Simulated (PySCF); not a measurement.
# HCl (hydrogen chloride): levels of theory compared

Wanted: a comparison of 6 runs (SVWN5/6-31G, r2SCAN/6-31G, MP2/6-31G, CCSDT/6-31G, QCISD(T)/6-31G, CISD/6-31G) of HCl (hydrogen chloride). 

The results are computed with PySCF 2.14.0.

12 further runs of the same task are left out: 3 that didn't finish, 9 set aside as unsound or not needed.

## Step 1: The system as given

HCl: 2 atoms, total charge 0, spin state singlet. As SMILES, `Cl`. The Cl1–H2 distance was set to 1.535 Å, away from the relaxed value.

Bond lengths: Cl1–H2 1.535 Å.

## Step 2: The energy at SVWN5/6-31G (run 1)

Contents of run.py:

```python
from pyscf import gto, dft

mol = gto.M(
    atom=[
    ('Cl', (0.764358, -0.249886, 0.393098)),
    ('H', (-0.546000, 0.178500, -0.280800)),
],
    charge=0,
    verbose=3,
    basis='6-31g',
    max_memory=1860,
)

myscf = dft.RKS(mol)
myscf.xc = 'svwn'
myscf.conv_tol = 1e-10
myscf.grids.level = 5
myscf.kernel()
if not myscf.converged:
    myscf = myscf.newton().run(myscf.mo_coeff, myscf.mo_occ)

energy = myscf.e_tot
print('E(%s) = %.9f' % ('SVWN5', energy))
```

Started as:

```console
$ OMP_NUM_THREADS=1 python run.py
```

Log:

```text
converged SCF energy = -459.242122909658
E(SVWN5) = -459.242122910
```

Run time: 1.1 s. Hardware: 1 thread of Arm Neoverse V1, shared host; peak memory 0.12 GiB.

## Step 3: The energy at r2SCAN/6-31G (run 2)

Contents of run.py:

```python
from pyscf import gto, dft

system = gto.M(
    atom=[
    ('Cl', (0.764358, -0.249886, 0.393098)),
    ('H', (-0.546000, 0.178500, -0.280800)),
],
    verbose=3,
    basis='6-31g',
    max_memory=1860,
)

myscf = dft.RKS(system, xc='r2scan')
myscf.grids.level = 5
myscf.conv_tol = 1e-10
myscf.kernel()
if not myscf.converged:
    myscf = myscf.newton().run(myscf.mo_coeff, myscf.mo_occ)

etot = myscf.e_tot
print('E = %.10f Eh' % etot)
```

Started as:

```console
$ OMP_NUM_THREADS=1 python run.py
```

Log:

```text
converged SCF energy = -460.711592495008
E = -460.7115924950 Eh
```

It took 1.5 s on 1 thread of Arm Neoverse V1, shared host; peak memory 0.16 GiB.

Run 3 isn't shown in full; the table further down has it.

## Step 4: The energy at CCSDT/6-31G (run 4)

Contents of input.py:

```python
from pyscf import gto, cc

molecule = gto.M(
    atom=[
    ('Cl', (0.764358, -0.249886, 0.393098)),
    ('H', (-0.546000, 0.178500, -0.280800)),
],
    charge=0,
    max_memory=1860,
    verbose=4,
    spin=0,
    basis='6-31g',
)

mf = molecule.RHF()
mf.conv_tol = 1e-10
mf.kernel()
if not mf.converged:
    mf = mf.newton().run(mf.mo_coeff, mf.mo_occ)

mycc = cc.CCSDT(mf, frozen=5)
mycc.kernel()
energy = mycc.e_tot
print('E = %.10f Eh' % energy)
```

Started as:

```console
$ OMP_NUM_THREADS=1 python input.py
```

Log:

```text
PySCF version 2.14.0

[INPUT] num. atoms = 2
[INPUT] num. electrons = 18
[INPUT] charge = 0
[INPUT] spin (= nelec alpha-beta = 2S) = 0
[INPUT] symmetry False subgroup None
[INPUT] Mole.unit = angstrom
[INPUT] Symbol           X                Y                Z      unit          X                Y                Z       unit  Magmom
[INPUT]  1 Cl     0.764358000000  -0.249886000000   0.393098000000 AA    1.444427281120  -0.472216102363   0.742847560114 Bohr   0.0
[INPUT]  2 H     -0.546000000000   0.178500000000  -0.280800000000 AA   -1.031790464013   0.337316113235  -0.530635095778 Bohr   0.0

nuclear repulsion = 5.86250298656224
number of shells = 9
number of NR pGTOs = 50
number of NR cGTOs = 15
basis = 6-31g
ecp = {}

[... 35 lines left out ...]
converged SCF energy = -460.015790910013
[... 16 lines left out ...]
WARN: A large `blksize` is being used, which may cause large memory consumption
[... 3 lines left out ...]
WARN: A large `blksize_oovv` is being used, which may cause large memory consumption
[... 3 lines left out ...]
WARN: A large `blksize_oooo` is being used, which may cause large memory consumption
[... 13 lines left out ...]
Init t2, MP2 energy = -460.069855145619  E_corr(MP2) -0.054064235606
[... 10 lines left out ...]
RCCSDT converged
[... 3 lines left out ...]
E = -460.0826986993 Eh
```

Wall time 0.87 s (1 thread of Arm Neoverse V1, shared host); peak memory 0.12 GiB.

Run 5 isn't shown in full; the table further down has it.

## Step 5: A single-point energy at CISD/6-31G (run 6)

Contents of calc.py:

```python
from pyscf import gto, ci

mol = gto.M(
    atom='''
Cl       0.764358      -0.249886       0.393098
H       -0.546000       0.178500      -0.280800
''',
    max_memory=1860,
    spin=0,
    verbose=3,
    basis='6-31g',
)

calc0 = mol.RHF()
calc0.conv_tol = 1e-10
calc0.kernel()
if not calc0.converged:
    calc0 = calc0.newton().run(calc0.mo_coeff, calc0.mo_occ)

cisd = ci.CISD(calc0, frozen=5)
cisd.kernel()
e_final = cisd.e_tot
print(f'total energy: {e_final:.8f} hartree')
```

Started as:

```console
$ OMP_NUM_THREADS=1 python calc.py
```

Log:

```text
converged SCF energy = -460.015790910013
E(RCISD) = -460.0802644045726  E_corr = -0.0644734945597194
total energy: -460.08026440 hartree
```

Run time: 0.76 s. Hardware: 1 thread of Arm Neoverse V1, shared host; peak memory 0.12 GiB.

## Step 6: The series

| run | level | integration grid | frozen core orbitals | energy (Eh) | dipole moment (D) of the reference | HOMO energy (eV) | LUMO energy (eV) | wall time |
| --- | --- | --- | --- | --- | --- | --- | --- | --- |
| 1 | SVWN5/6-31G | 5 | – | -459.242123 | 1.90 | -7.78 | -2.81 | 1.1 s |
| 2 | r2SCAN/6-31G | 5 | – | -460.711592 | 1.87 | -8.16 | -2.56 | 1.5 s |
| 3 | MP2/6-31G | – | 5 | -460.069855 | 1.97 | -12.93 | 1.98 | 0.77 s |
| 4 | CCSDT/6-31G | – | 5 | -460.082699 | 1.97 | -12.93 | 1.98 | 0.87 s |
| 5 | QCISD(T)/6-31G | – | 5 | -460.082639 | 1.97 | -12.93 | 1.98 | 0.85 s |
| 6 | CISD/6-31G | – | 5 | -460.080264 | 1.97 | -12.93 | 1.98 | 0.76 s |

## Step 7: Summary of results

| quantity | value |
| --- | --- |
| run 6: total energy | -460.08026 Eh |
| run 6: dipole moment (Hartree–Fock density) | 1.97 D |
| run 6: HOMO energy (Hartree–Fock orbitals) | -12.93 eV |
| run 6: LUMO energy (Hartree–Fock orbitals) | 1.98 eV |
| run 6: HOMO–LUMO gap (Hartree–Fock orbitals) | 14.91 eV |
| run 6: correlation energy (5 core orbitals frozen) | -64.5 mEh |

Totals of different functionals can't be ranked against each other. All runs together took 5.8 s, the longest 1.5 s.
